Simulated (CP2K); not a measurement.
# GFN2-xTB run of C4H8 (SMILES C=CCC)

What is the energy change on altering one bond length of C4H8 at GFN2-xTB? 

The results are computed with CP2K 2026.2.

4 further runs of the same task are left out: 3 that didn't finish, 1 set aside as unsound or not needed.

### 1 The structure to begin with

C4H8: 12 atoms, total charge 0, spin state singlet. As SMILES, `C=CCC`. Geometry: relaxed at PBE0-D4/def2-TZVP. This is one conformer, not always the lowest.

Bond lengths: C1–C2 1.325 Å, C2–C3 1.492 Å, C3–C4 1.525 Å, C1–H5 1.086 Å, C1–H6 1.084 Å, C2–H7 1.090 Å, C3–H8 1.094 Å, C3–H9 1.097 Å, C4–H10 1.093 Å, C4–H11 1.092 Å, C4–H12 1.092 Å. Some angles: C1–C2–C3 125.3°, C2–C3–C4 112.5°, C1–C2–H7 118.9°, C3–C2–H7 115.8°, C2–C1–H5 121.3°, C2–C1–H6 121.7°, C2–C3–H8 109.5°, C2–C3–H9 109.0°, C4–C3–H8 110.2°, C4–C3–H9 108.9°.

### 2 A single-point energy at GFN2-xTB

Contents of molecule.xyz:

```xyz
12

C     -0.102800     1.905000     0.560800
C      0.327700     0.889700    -0.174300
C     -0.446000    -0.352500    -0.465500
C      0.258200    -1.608200     0.036200
H     -1.092900     1.899200     1.007100
H      0.512900     2.778300     0.742300
H      1.330000     0.935100    -0.599700
H     -1.442300    -0.274800    -0.019600
H     -0.593000    -0.436900    -1.549400
H      1.253200    -1.704600    -0.406500
H      0.380200    -1.579000     1.121300
H     -0.308300    -2.506700    -0.218800
```

Contents of gas.inp:

```
&GLOBAL
 PROJECT_NAME gas
 RUN_TYPE ENERGY
 PRINT_LEVEL MEDIUM
&END GLOBAL

&FORCE_EVAL
 METHOD QS
 &DFT
  CHARGE 0
  MULTIPLICITY 1
  ! Quickstep
  &QS
   METHOD XTB
   EPS_DEFAULT 1.0E-10
   &XTB
    GFN_TYPE TBLITE
    &TBLITE
     METHOD GFN2
    &END TBLITE
    CHECK_ATOMIC_CHARGES F
   &END XTB
  &END QS
  &POISSON
   PERIODIC NONE
   POISSON_SOLVER ANALYTIC
  &END POISSON
  ! SCF settings
  &SCF
   SCF_GUESS ATOMIC
   EPS_SCF 1.0E-06
   MAX_SCF 150
   ADDED_MOS 2
   &DIAGONALIZATION
    ALGORITHM STANDARD
   &END DIAGONALIZATION
   &MIXING
    METHOD DIRECT_P_MIXING
    ALPHA 0.4
   &END MIXING
   &SMEAR ON
    METHOD FERMI_DIRAC
    ELECTRONIC_TEMPERATURE [K] 300
   &END SMEAR
  &END SCF
  ! extra output
  &PRINT
   &MOMENTS
    PERIODIC F
    REFERENCE COM
    MAX_MOMENT 1
   &END MOMENTS
   &MO ON
    ENERGIES T
    OCCUPATION_NUMBERS T
    NDIGITS 6
    &EACH
     QS_SCF 0
    &END EACH
    ADD_LAST NUMERIC
   &END MO
   &HIRSHFELD OFF
   &END HIRSHFELD
  &END PRINT
 &END DFT
 &SUBSYS
  &CELL
   ABC [angstrom] 18.8 21.3 18.7
   PERIODIC NONE
  &END CELL
  &TOPOLOGY
   COORD_FILE_NAME molecule.xyz
   COORD_FILE_FORMAT XYZ
   &CENTER_COORDINATES
   &END CENTER_COORDINATES
  &END TOPOLOGY
 &END SUBSYS
&END FORCE_EVAL
```

Launch:

```sh
$ OMP_NUM_THREADS=1 cp2k.psmp -i gas.inp -o gas.out
```

What it wrote:

```text
CP2K| version string:                                       CP2K version 2026.2
[...]
 GLOBAL| Method name                                                        CP2K
[...]
 GLOBAL| Run type                                                         ENERGY
[...]
                             - Atoms:                                         12
[...]
                             - Spherical basis functions:                     24
[...]
 Number of electrons:                                                         24
[...]
  *** SCF run converged in    11 steps ***
[...]
  Fermi energy:                                                -0.23264274367689
[...]
 TB_DIPOLE| Moment [Debye]         -0.04708806      -0.35114008      -0.14139483
 TB_DIPOLE| Derivative [a.u.]       0.00000000       0.00000000       0.00000000
[...]
 ENERGY| Total FORCE_EVAL ( QS ) energy [hartree]            -12.605667523481564
[...]
```

Run time: 0.3 s. Hardware: 1 thread of Arm Neoverse V1, shared host.

### 3 The distorted shape

Contents of molecule.xyz:

```xyz
12

C      0.196107     1.881689     0.427022
C      0.626607     0.866389    -0.308078
C     -0.147093    -0.375811    -0.599278
C      0.557107    -1.631511    -0.097578
H     -0.793993     1.875889     0.873322
H      0.811807     2.754989     0.608522
H      1.628907     0.911789    -0.733478
H     -1.442300    -0.274800    -0.019600
H     -0.294093    -0.460211    -1.683178
H      1.552107    -1.727911    -0.540278
H      0.679107    -1.602311     0.987522
H     -0.009393    -2.530011    -0.352578
```

Contents of job.inp:

```
&GLOBAL
  PROJECT_NAME job
  RUN_TYPE ENERGY
  PRINT_LEVEL MEDIUM
&END GLOBAL
&FORCE_EVAL
  METHOD Quickstep
  &DFT
    &QS
      METHOD XTB
      EPS_DEFAULT 1.0E-10
      &XTB
        GFN_TYPE TBLITE
        &TBLITE
          METHOD GFN2
        &END TBLITE
        CHECK_ATOMIC_CHARGES F
      &END XTB
    &END QS
    &POISSON
      PERIODIC NONE
      POISSON_SOLVER ANALYTIC
    &END POISSON
    &SCF
      SCF_GUESS ATOMIC
      EPS_SCF 1.0E-06
      MAX_SCF 150
      ADDED_MOS 2
      &DIAGONALIZATION
        ALGORITHM STANDARD
      &END DIAGONALIZATION
      &MIXING
        METHOD DIRECT_P_MIXING
        ALPHA 0.4
      &END MIXING
      &SMEAR ON
        METHOD FERMI_DIRAC
        ELECTRONIC_TEMPERATURE [K] 300
      &END SMEAR
    &END SCF
    &PRINT
      &MOMENTS
        PERIODIC F
        REFERENCE COM
        MAX_MOMENT 1
      &END MOMENTS
      &MO ON
        ENERGIES T
        OCCUPATION_NUMBERS T
        NDIGITS 6
        &EACH
          QS_SCF 0
        &END EACH
        ADD_LAST NUMERIC
      &END MO
      &HIRSHFELD OFF
      &END HIRSHFELD
    &END PRINT
  &END DFT
  &SUBSYS
    &CELL
      ABC 19.1 21.3 18.7
      PERIODIC NONE
    &END CELL
    &TOPOLOGY
      COORD_FILE_NAME molecule.xyz
      COORD_FILE_FORMAT XYZ
      &CENTER_COORDINATES
      &END CENTER_COORDINATES
    &END TOPOLOGY
  &END SUBSYS
&END FORCE_EVAL
```

Launch:

```sh
$ OMP_NUM_THREADS=1 cp2k.psmp job.inp > job.out
```

What it wrote:

```text
CP2K| version string:                                       CP2K version 2026.2
[...]
 GLOBAL| Method name                                                        CP2K
[...]
 GLOBAL| Run type                                                         ENERGY
[...]
                             - Atoms:                                         12
[...]
                             - Spherical basis functions:                     24
[...]
 Number of electrons:                                                         24
[...]
  *** SCF run converged in    12 steps ***
[...]
  Fermi energy:                                                -0.23435065825404
[...]
 TB_DIPOLE| Moment [Debye]          0.42201752      -0.32770643      -0.25161915
 TB_DIPOLE| Derivative [a.u.]       0.00000000       0.00000000       0.00000000
[...]
 ENERGY| Total FORCE_EVAL ( QS ) energy [hartree]            -12.572627628144019
[...]
```

Wall time 0.3 s (1 thread of Arm Neoverse V1, shared host).

### 4 Summary of results

At GFN2-xTB:

```
                                                         quantity         value
                                        first shape: total energy  -12.60567 Eh
           first shape: dipole moment (from atomic charges alone)        0.38 D
                                         first shape: HOMO energy     -10.80 eV
                                         first shape: LUMO energy      -5.43 eV
                                       first shape: HOMO–LUMO gap       5.36 eV
                                    distorted shape: total energy  -12.57263 Eh
       distorted shape: dipole moment (from atomic charges alone)        0.59 D
                                     distorted shape: HOMO energy     -10.83 eV
                                     distorted shape: LUMO energy      -5.48 eV
                                   distorted shape: HOMO–LUMO gap       5.35 eV
energy change with the C3–H8 bond stretched from 1.094 to 1.423 Å      0.899 eV
```

What this shows: With the C3–H8 bond stretched from 1.094 to 1.423 Å the energy rises by 0.90 eV (20.7 kcal/mol). The first shape isn't relaxed at this level, so the change isn't measured from a minimum. The dipole (first shape) comes from point charges on the atoms alone, without atomic dipoles, so it is partial. The dipole (distorted shape) comes from point charges on the atoms alone, without atomic dipoles, so it is partial.
